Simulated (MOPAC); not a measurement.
# MNDOD run of C2H6Al (SMILES [CH2][AlH][CH3])

Aim: the vertical ionisation energy of C2H6Al at MNDOD, from 2 runs. 

Program for the calculation: MOPAC 23.2.5.

10 further runs of the same task are left out: 10 set aside as unsound or not needed.

### Step 1. The molecule

The species is C2H6Al (9 atoms), meant as a doublet with charge 0. SMILES: `[CH2][AlH][CH3]`. Geometry: optimised at MNDOD. This is one conformer, not always the lowest.

Bond lengths: C1–Al2 1.909 Å, Al2–C3 1.959 Å, C1–H4 1.098 Å, C1–H5 1.098 Å, Al2–H6 1.448 Å, C3–H7 1.118 Å, C3–H8 1.120 Å, C3–H9 1.120 Å. Some angles: C1–Al2–C3 121.7°, C1–Al2–H6 119.3°, C3–Al2–H6 119.0°, Al2–C1–H4 123.8°, Al2–C1–H5 123.4°, Al2–C3–H7 112.7°, Al2–C3–H8 111.2°, Al2–C3–H9 111.1°, H4–C1–H5 112.8°, H7–C3–H8 107.3°.

### Step 2. Vibrational wavenumbers at MNDOD

Contents of calc.mop:

```
charge=0 thermo(200,600,200) uhf force mndod aux(precision=6) threads=1
C2H6Al frequencies

C -0.994151 1 0.891128 1 -1.326504 1
Al 0.211777 1 0.678490 1 0.137520 1
C 0.619656 1 -1.084406 1 0.887968 1
H -1.513744 1 0.057069 1 -1.815708 1
H -1.241068 1 1.864999 1 -1.768598 1
H 0.842441 1 1.848428 1 0.711528 1
H 0.097208 1 -1.913378 1 0.348984 1
H 1.717913 1 -1.298096 1 0.844768 1
H 0.317457 1 -1.144147 1 1.964540 1
```

Started as:

```
mopac calc.mop
```

calc.out:

```text
MOPAC v23.2.5
MNDOD CALCULATION RESULTS
[...]
           Empirical Formula: C2 H6 Al  =     9 atoms
      MOLECULAR POINT GROUP   :   Cs
[...]
 DIPOLE           X         Y         Z       TOTAL
 POINT-CHG.    -0.195     0.295     0.002     0.354
 HYBRID        -0.307     0.359    -0.000     0.473
 SUM           -0.503     0.654     0.002     0.825
          GRADIENT NORM =   0.01326
[...]
         ENERGY IS NOT MEANINGFULL. ZERO POINT ENERGY PRINTED
[...]
 FREQUENCY          -108.35         C 3 -- H 9         +34.4% (-99.9%)      0.1%
[...]
 FREQUENCY           158.58         C 1 -- H 4         +37.1% (215.6%)      0.0%
[...]
 FREQUENCY          3205.26         C 3 -- H 7         +65.6% ( 83.1%)     99.2%
[...]
 FREQUENCY          3273.04         C 3 -- H 8         +33.5% ( 56.1%)     96.9%
[...]
 FREQUENCY          3326.25         C 1 -- H 4         +53.7% ( 75.0%)     97.8%
[...]
 FREQUENCY          3339.31         C 1 -- H 5         +54.3% ( 72.7%)     97.4%
[...]
   TEMP. (K)   PARTITION FUNCTION   H.O.F.    ENTHALPY  HEAT CAPACITY ENTROPY
                                   KCAL/MOL   CAL/MOLE    CAL/K/MOL  CAL/K/MOL
 298.00  VIB.     0.9810D+01                  1786.2652    12.6063    10.5319
         ROT.     0.3644D+05                   888.3052     2.9809    23.8537
         INT.     0.3574D+06                  2674.5704    15.5872    34.3856
         TRA.     0.4166D+27                  1480.5087     4.9681    38.0429
         TOT.                       25.567    4155.0791    20.5554    72.4284
 200.00  VIB.     0.3716D+01                   767.1263     8.1426     6.4442
         ROT.     0.2003D+05                   596.1780     2.9809    22.6650
[...]
           FORCE CONSTANT IN CARTESIAN COORDINATES (Millidynes/A)
    ATOM   CHEMICAL       X               Y               Z
   NUMBER   SYMBOL  FORCE CONSTANT  FORCE CONSTANT  FORCE CONSTANT
      1       C        6.987598        8.324233        1.052942
      2      Al        4.574847        4.066884        0.958474
      3       C        7.232128        6.524226        7.548857
      4       H        2.344746        4.463783        0.148443
      5       H        2.307501        4.502723        0.146829
      6       H        0.791511        1.838819        0.106449
      7       H        2.388980        4.027907        0.687043
      8       H        2.474553        0.670363        3.948958
      9       H        2.474178        0.670340        3.949357
[...]
 * JOB ENDED NORMALLY *
[...]
```

Wall time 0.16 s (1 thread of Arm Neoverse V1, shared host).

### Step 3. The singlet cation: a single-point energy at MNDOD

Contents of input.mop:

```
MNDOD CHARGE=1 1SCF DISP AUX(PRECISION=6) T=10M THREADS=1
C2H6Al, MNDOD

C -0.994151 1 0.891128 1 -1.326504 1
Al 0.211777 1 0.678490 1 0.137520 1
C 0.619656 1 -1.084406 1 0.887968 1
H -1.513744 1 0.057069 1 -1.815708 1
H -1.241068 1 1.864999 1 -1.768598 1
H 0.842441 1 1.848428 1 0.711528 1
H 0.097208 1 -1.913378 1 0.348984 1
H 1.717913 1 -1.298096 1 0.844768 1
H 0.317457 1 -1.144147 1 1.964540 1
```

Started as:

```
mopac input.mop
```

input.out, shortened:

```text
MOPAC v23.2.5
MNDOD CALCULATION RESULTS
[...]
           Empirical Formula: C2 H6 Al  =     9 atoms
      MOLECULAR POINT GROUP   :   Cs
[...]
     SCF FIELD WAS ACHIEVED
[...]
                              SUM =        242.69922 KCAL/MOL = FINAL HEAT OF FORMATION
          TOTAL ENERGY            =       -379.19791 EV
          ELECTRONIC ENERGY       =      -1073.20571 EV
          CORE-CORE REPULSION     =        694.00780 EV
          COSMO AREA              =        111.81 SQUARE ANGSTROMS
          COSMO VOLUME            =         98.38 CUBIC ANGSTROMS
          IONIZATION POTENTIAL    =         15.602957 EV
          HOMO LUMO ENERGIES (EV) =        -15.603 -8.916
          NO. OF FILLED LEVELS    =          8
          MOLECULAR WEIGHT        =         57.0509         POINT GROUP:  Cs
[...]
              NET ATOMIC CHARGES AND DIPOLE CONTRIBUTIONS
  ATOM NO.   TYPE          CHARGE      No. of ELECS.   s-Pop       p-Pop       d-Pop
    1          C           0.356942        3.6431     1.40239     2.24067
    2         Al           0.721937        2.2781     0.85968     1.22148     0.19690
    3          C          -0.214886        4.2149     1.25488     2.96001
    4          H           0.098058        0.9019     0.90194
    5          H           0.100960        0.8990     0.89904
    6          H          -0.217000        1.2170     1.21700
    7          H           0.029609        0.9704     0.97039
    8          H           0.062717        0.9373     0.93728
    9          H           0.061663        0.9383     0.93834
 DIPOLE           X         Y         Z       TOTAL
 POINT-CHG.    -3.298     1.706    -4.175     5.588
 HYBRID        -0.708    -0.030    -0.836     1.095
 SUM           -4.006     1.676    -5.011     6.630
[...]
 * JOB ENDED NORMALLY *
[...]
```

Run time: 0.02 s. Hardware: 1 thread of Arm Neoverse V1, shared host.

### Step 4. Summary of results

At MNDOD:

| quantity | value |
| --- | --- |
| run 2, MNDOD: heat of formation | 25.6 kcal/mol |
| run 2, MNDOD: lowest harmonic wavenumber | 108i cm⁻¹ (imaginary) |
| run 2, MNDOD: highest harmonic wavenumber | 3339 cm⁻¹ |
| singlet cation: total energy | -13.93527 Eh |
| singlet cation: HOMO energy | -15.60 eV |
| singlet cation: LUMO energy | -8.92 eV |
| singlet cation: HOMO–LUMO gap | 6.69 eV |
| singlet cation: heat of formation | 242.7 kcal/mol |
| vertical ionisation energy (to the singlet cation) | 9.416 eV |

**Reading.** The vertical ionisation energy comes to 9.42 eV (908 kJ/mol). Only the singlet of the ionised species was computed; a triplet could lie lower. 1 mode is imaginary (lowest 108i cm⁻¹): a first-order saddle point.
